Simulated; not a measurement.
# Li3Bi (Fm-3m, No. 225; structure not from a measured cell): band gap by level of theory

No measured value is used here.

```
level (code)     value (eV)  cell (Å³/atom)
---------------  ----------  --------------
LDA           0.46           17.47
PBEsol        0.39           18.41
r²SCAN  (withheld)           18.81
HSE06         0.81           18.81
```

Some entries are withheld; supply them.


- r²SCAN, value (eV): 0.76

Computed values are for a static lattice. Spin–orbit coupling is included only where a level's name says +SOC; with heavier elements it mostly lowers gaps and can invert bands.  LDA, PBEsol, r²SCAN, HSE06: the gap is read on the k mesh or supercell of the run alone and can be too large. LDA, PBEsol, r²SCAN: the relaxation could not lower the start's symmetry, so the cell can be a saddle point above a distorted one. Values are at the level's own equilibrium cell; HSE06 at the r²SCAN cell. K meshes differ between the levels. The program's density-functional and Hartree–Fock values are scalar-relativistic unless marked +SOC, with PAW data made under PBE.
